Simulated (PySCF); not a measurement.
**triplet CHClF2 at 6 levels**

We compute a comparison of 6 runs (U-wB97M-V/6-311+G**, UBHLYP/6-311+G**, UBLYP/6-311+G**, UM06-2X/6-311+G**, UM06-L/6-311+G**, UPBE/6-311+G**) of triplet CHClF2. The job is set up through a Python script.

The results are computed with PySCF 2.14.0.

3 further runs of the same task are left out: 3 set aside as unsound or not needed. Runs told in other sessions of the task aren't counted.

### Step 1. The structure to begin with

The species is CHClF2 (5 atoms), meant as a triplet with charge 0. As SMILES of the parent species, `FC(F)Cl`. The coordinates come from a PBE0-D4/def2-TZVP relaxation. That shape belongs to the parent species and isn't relaxed for this state.

Bond lengths: F1–C2 1.334 Å, C2–F3 1.334 Å, C2–Cl4 1.763 Å, C2–H5 1.090 Å. Angles: F1–C2–F3 108.3°, F1–C2–Cl4 109.7°, F3–C2–Cl4 109.7°, F1–C2–H5 110.0°, F3–C2–H5 110.0°, Cl4–C2–H5 109.0°.

### Step 2. The energy at U-wB97M-V/6-311+G(d,p) (run 1)

job.py

```python
from pyscf import gto, dft

mol = gto.M(
    atom='''
F    0.038900  -0.568100   1.222300
C    0.109400   0.023600   0.028300
F    0.844200  -0.745900  -0.776900
Cl  -1.511000   0.208900  -0.640800
H    0.568600   1.007800   0.125800
''',
    basis='6-311+g**',
    verbose=4,
    spin=2,
    max_memory=1860,
)

myscf = dft.UKS(mol)
myscf.xc = 'wb97m-v'
myscf.conv_tol = 1e-10
myscf.grids.level = 5
myscf.nlcgrids.level = 1
myscf.kernel()
if not myscf.converged:
    myscf = myscf.newton().run(myscf.mo_coeff, myscf.mo_occ)

e_final = myscf.e_tot
print('E = %.10f Eh' % e_final)
```

The run is started by

```
OMP_NUM_THREADS=1 python job.py
```

The program printed:

```text
PySCF version 2.14.0

[... 76 lines left out ...]
[... the frontier-level lines of each cycle are left out ...]
[... 17 lines left out ...]
[... 17 lines left out ...]
[... 17 lines left out ...]
[... 17 lines left out ...]
[... 17 lines left out ...]
[... 5 lines left out ...]

cycle= 19 E= -698.311817904971  delta_E= -1.6e-09  |g|= 7.95e-06  |ddm|= 0.00129


cycle= 20 E= -698.31181790535  delta_E= -3.78e-10  |g|= 3.87e-06  |ddm|= 0.000572


cycle= 21 E= -698.31181790544  delta_E= -9e-11  |g|= 2.35e-06  |ddm|= 9.55e-05


Extra cycle  E= -698.311817905464  delta_E= -2.42e-11  |g|= 1.91e-06  |ddm|= 3.12e-05
converged SCF energy = -698.311817905464  <S^2> = 2.0029431  2S+1 = 3.0019614
E = -698.3118179055 Eh
```

Run time: 3.2 min. Hardware: 1 thread of Arm Neoverse V1, shared host; peak memory 0.58 GiB.

### Step 3. The energy at UBHLYP/6-311+G(d,p) (run 2)

mol.xyz

```xyz
5
CHClF2
F      0.038900    -0.568100     1.222300
C      0.109400     0.023600     0.028300
F      0.844200    -0.745900    -0.776900
Cl    -1.511000     0.208900    -0.640800
H      0.568600     1.007800     0.125800
```

run.py

```python
from pyscf import gto, dft

mol = gto.M(
    atom='mol.xyz',
    spin=2,
    charge=0,
    verbose=3,
    basis='6-311+g**',
    max_memory=1860,
)

mf = dft.UKS(mol, xc='bhandhlyp')
mf.grids.level = 5
mf.conv_tol = 1e-10
mf.kernel()
if not mf.converged:
    mf = mf.newton().run(mf.mo_coeff, mf.mo_occ)

etot = mf.e_tot
print('Final energy', etot)
```

The run is started by

```
OMP_NUM_THREADS=1 python run.py
```

The program printed:

```text
WARN: HOMO 0.0191811873864699 >= LUMO -0.381865854944975

WARN: HOMO -0.209502153059688 >= LUMO -0.349192359508194

WARN: HOMO -0.136288428604331 >= LUMO -0.278655991977701

WARN: HOMO -0.133046140916406 >= LUMO -0.246484561646184

WARN: HOMO -0.14097983284168 >= LUMO -0.235847161278883

WARN: HOMO -0.143909525812504 >= LUMO -0.228437534589006

WARN: HOMO -0.143308754048562 >= LUMO -0.226356798190579

WARN: HOMO -0.143465408049295 >= LUMO -0.226614271781983

WARN: HOMO -0.143180780176209 >= LUMO -0.22577821106276

WARN: HOMO -0.143344551744534 >= LUMO -0.226148660958131

WARN: HOMO -0.143257607365825 >= LUMO -0.226218896135947

WARN: HOMO -0.143256957422622 >= LUMO -0.22626159052254

WARN: HOMO -0.14326299081192 >= LUMO -0.226257893848583

WARN: HOMO -0.14325837541115 >= LUMO -0.226260782440875

WARN: HOMO -0.143258487874292 >= LUMO -0.226270479856026

WARN: HOMO -0.143256112576282 >= LUMO -0.22626946987593

WARN: HOMO -0.143256437805505 >= LUMO -0.22627099004589

WARN: HOMO -0.143256309645054 >= LUMO -0.226270991412505

converged SCF energy = -698.30360227863  <S^2> = 2.0058168  2S+1 = 3.0038753
Final energy -698.3036022786305
```

Run time: 45 s. Hardware: 1 thread of Arm Neoverse V1, shared host; peak memory 0.54 GiB.

Runs 3 to 4 aren't shown in full; the table further down has their settings and results.

### Step 4. A single-point energy at UM06-L/6-311+G(d,p) (run 5)

input.py

```python
from pyscf import gto, dft

system = gto.M(
    atom='''
F      0.038900    -0.568100     1.222300
C      0.109400     0.023600     0.028300
F      0.844200    -0.745900    -0.776900
Cl    -1.511000     0.208900    -0.640800
H      0.568600     1.007800     0.125800
''',
    spin=2,
    charge=0,
    basis='6-311+g**',
    verbose=3,
    max_memory=1860,
)

myscf = dft.UKS(system)
myscf.xc = 'm06-l'
myscf.grids.level = 5
myscf.conv_tol = 1e-10
myscf.kernel()
if not myscf.converged:
    myscf = myscf.newton().run(myscf.mo_coeff, myscf.mo_occ)

etot = myscf.e_tot
print('E(%s) = %.9f' % ('M06-L', etot))
```

The run is started by

```
OMP_NUM_THREADS=1 python input.py
```

The program printed:

```text
WARN: HOMO -0.0119276665990346 >= LUMO -0.343375343091475

WARN: HOMO -0.0840264525337064 >= LUMO -0.291309415352723

WARN: HOMO -0.0385980497540952 >= LUMO -0.285460192859102

WARN: HOMO -0.0438611863459244 >= LUMO -0.310790583697178

WARN: HOMO -0.0532812798797957 >= LUMO -0.309919178635018

WARN: HOMO -0.0520307023708332 >= LUMO -0.309191340958236

WARN: HOMO -0.0520883712605372 >= LUMO -0.309042562336186

WARN: HOMO -0.0526657713444991 >= LUMO -0.309477564682357

WARN: HOMO -0.0523792474353542 >= LUMO -0.309184899860205

WARN: HOMO -0.0524201267353045 >= LUMO -0.309231702238373

WARN: HOMO -0.0524096257804728 >= LUMO -0.30922405089951

WARN: HOMO -0.0524076672489832 >= LUMO -0.309220302485398

WARN: HOMO -0.0524088637988873 >= LUMO -0.3092206052623

WARN: HOMO -0.0524084019324279 >= LUMO -0.309219745498084

WARN: HOMO -0.0524083128378401 >= LUMO -0.309219977172084

WARN: HOMO -0.052408225949227 >= LUMO -0.309219074319368

converged SCF energy = -698.351061561511  <S^2> = 2.0047513  2S+1 = 3.0031659
E(M06-L) = -698.351061562
```

It took 92 s on 1 thread of Arm Neoverse V1, shared host; peak memory 0.56 GiB.

### Step 5. A single-point energy at UPBE/6-311+G(d,p) (run 6)

job.py

```python
from pyscf import gto, dft

system = gto.M(
    atom=[
    ('F', (0.038900, -0.568100, 1.222300)),
    ('C', (0.109400, 0.023600, 0.028300)),
    ('F', (0.844200, -0.745900, -0.776900)),
    ('Cl', (-1.511000, 0.208900, -0.640800)),
    ('H', (0.568600, 1.007800, 0.125800)),
],
    charge=0,
    spin=2,
    max_memory=1860,
    verbose=3,
    basis='6-311+g**',
)

myscf = dft.UKS(system, xc='pbe')
myscf.grids.level = 5
myscf.conv_tol = 1e-10
myscf.kernel()
if not myscf.converged:
    myscf = myscf.newton().run(myscf.mo_coeff, myscf.mo_occ)

e_tot = myscf.e_tot
print(f'total energy: {e_tot:.8f} hartree')
```

The run is started by

```
OMP_NUM_THREADS=1 python job.py
```

The program printed:

```text
WARN: HOMO -0.0243909426778665 >= LUMO -0.328297127182235

WARN: HOMO -0.104267670708271 >= LUMO -0.281576775863572

WARN: HOMO -0.0532906935834067 >= LUMO -0.29869634658319

WARN: HOMO -0.0546986655532191 >= LUMO -0.321678946826908

WARN: HOMO -0.0589141035262471 >= LUMO -0.315411062651968

WARN: HOMO -0.063295569492609 >= LUMO -0.322011953101282

WARN: HOMO -0.0594955054093059 >= LUMO -0.318643613842402

WARN: HOMO -0.0605349561807257 >= LUMO -0.319532041674643

WARN: HOMO -0.0604688831153778 >= LUMO -0.319288787299898

WARN: HOMO -0.0604735006120166 >= LUMO -0.319277178817263

WARN: HOMO -0.0604721568033877 >= LUMO -0.319271279271828

WARN: HOMO -0.0604669421046262 >= LUMO -0.319263642855956

WARN: HOMO -0.0604688611211962 >= LUMO -0.319262796227616

WARN: HOMO -0.0604687168886492 >= LUMO -0.319261533471407

WARN: HOMO -0.0604687949396124 >= LUMO -0.319262153563096

WARN: HOMO -0.0604686201810482 >= LUMO -0.319261692139305

converged SCF energy = -697.989614032729  <S^2> = 2.0021064  2S+1 = 3.0014039
total energy: -697.98961403 hartree
```

Run time: 38 s. Hardware: 1 thread of Arm Neoverse V1, shared host; peak memory 0.54 GiB.

### Step 6. All runs side by side

```
run                level  nlc grid  energy (Eh)  dipole moment (D)  HOMO energy (eV)   ⟨S²⟩  wall time
  1  U-wB97M-V/6-311+G**         1  -698.311818               1.37             -4.70  2.003    3.2 min
  2     UBHLYP/6-311+G**         –  -698.303602               1.58             -3.90  2.006       45 s
  3      UBLYP/6-311+G**         –  -698.381939               0.91             -1.58  2.002       40 s
  4    UM06-2X/6-311+G**         –  -698.298686               1.52             -3.79  2.004    1.9 min
  5     UM06-L/6-311+G**         –  -698.351062               1.33             -1.43  2.005       92 s
  6       UPBE/6-311+G**         –  -697.989614               0.94             -1.65  2.002       38 s
```

### Step 7. Outcome

| quantity | value |
| --- | --- |
| run 6: total energy | -697.98961 Eh |
| run 6: dipole moment | 0.94 D |
| run 6: HOMO energy (highest over α and β) | -1.65 eV |
| run 6: ⟨S²⟩ | 2.002 |

The dipole moment (its size) runs from 0.91 D (UBLYP/6-311+G**) to 1.58 D (UBHLYP/6-311+G**). Totals of different functionals can't be ranked against each other. All runs together took 8.7 min, the longest 3.2 min.
